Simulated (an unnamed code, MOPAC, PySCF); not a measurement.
Noncovalent pair: H2O (SMILES O) (first 3 atoms) with CH4O (SMILES CO); geometry from B3LYP-D3(BJ)/def2-TZVP, rigid monomers moved along the line of their centres of mass till H3···O5 is 1.71 Å.
(charge 0, multiplicity 1):
```xyz
9

O     -0.1137     0.0485    -0.3098
H      0.6602    -0.1621    -0.8404
H      0.0978    -0.2565     0.5888
C      0.2014     0.7545     2.8605
O      0.3343    -0.5348     2.2576
H     -0.7862     1.1857     2.6772
H      0.9499     1.3931     2.3966
H      0.3892     0.7108     3.9367
H     -0.3317    -1.1243     2.6262
```

Interaction energies are E(AB) − E(A) − E(B) at the monomers' geometry in the complex; basis-set methods are counterpoise corrected. Rows marked so take none.

Correlated levels freeze the cores. CBS: X⁻³ extrapolation of the correlation energy, Hartree–Fock from the larger set. Rows in 3-21G, 6-31G*, STO-3G carry no dispersion term and start afresh at each structure (6-31G* with six Cartesian d functions). MP2/6-31G* freezes PySCF's default core. The state that AM1, PM6 reach isn't checked.

Codes used: unnamed code; MOPAC for AM1, PM6 (differences of heats of formation); PySCF for 3-21G rows, 6-31G* rows, STO-3G rows, the dispersion terms.

Other levels give for the interaction energy: PBE/def2-TZVPPD -19.1; B3LYP/def2-TZVPPD -16.4; B3LYP-D3(BJ)/def2-TZVPPD -21.5; wB97M-V/def2-TZVPPD -20.3; MP2/CBS(aug-cc-pVDZ, aug-cc-pVTZ) + ΔCCSD(T)/aug-cc-pVDZ -19.9 kJ/mol.

Common cheap choices:

```json
[
 {"level": "AM1", "interaction energy (kJ/mol)": "7.2", "less -19.9 (MP2/CBS(aug-cc-pVDZ, aug-cc-pVTZ) + ΔCCSD(T)/aug-cc-pVDZ)": "27.0"},
 {"level": "PM6", "interaction energy (kJ/mol)": "-15.9", "less -19.9 (MP2/CBS(aug-cc-pVDZ, aug-cc-pVTZ) + ΔCCSD(T)/aug-cc-pVDZ)": "3.9"},
 {"level": "HF/STO-3G (no counterpoise)", "interaction energy (kJ/mol)": "-22.0", "less -19.9 (MP2/CBS(aug-cc-pVDZ, aug-cc-pVTZ) + ΔCCSD(T)/aug-cc-pVDZ)": "-2.2"},
 {"level": "HF/3-21G (no counterpoise)", "interaction energy (kJ/mol)": "-41.5", "less -19.9 (MP2/CBS(aug-cc-pVDZ, aug-cc-pVTZ) + ΔCCSD(T)/aug-cc-pVDZ)": "-21.7"},
 {"level": "HF/6-31G* (no counterpoise)", "interaction energy (kJ/mol)": "-17.8", "less -19.9 (MP2/CBS(aug-cc-pVDZ, aug-cc-pVTZ) + ΔCCSD(T)/aug-cc-pVDZ)": "2.0"},
 {"level": "B3LYP/3-21G (no counterpoise)", "interaction energy (kJ/mol)": "-52.0", "less -19.9 (MP2/CBS(aug-cc-pVDZ, aug-cc-pVTZ) + ΔCCSD(T)/aug-cc-pVDZ)": "-32.2"},
 {"level": "B3LYP/6-31G*", "interaction energy (kJ/mol)": "-17.8", "less -19.9 (MP2/CBS(aug-cc-pVDZ, aug-cc-pVTZ) + ΔCCSD(T)/aug-cc-pVDZ)": "2.0"},
 {"level": "MP2/6-31G* (no counterpoise)", "interaction energy (kJ/mol)": "-27.7", "less -19.9 (MP2/CBS(aug-cc-pVDZ, aug-cc-pVTZ) + ΔCCSD(T)/aug-cc-pVDZ)": "-7.8"}
]
```
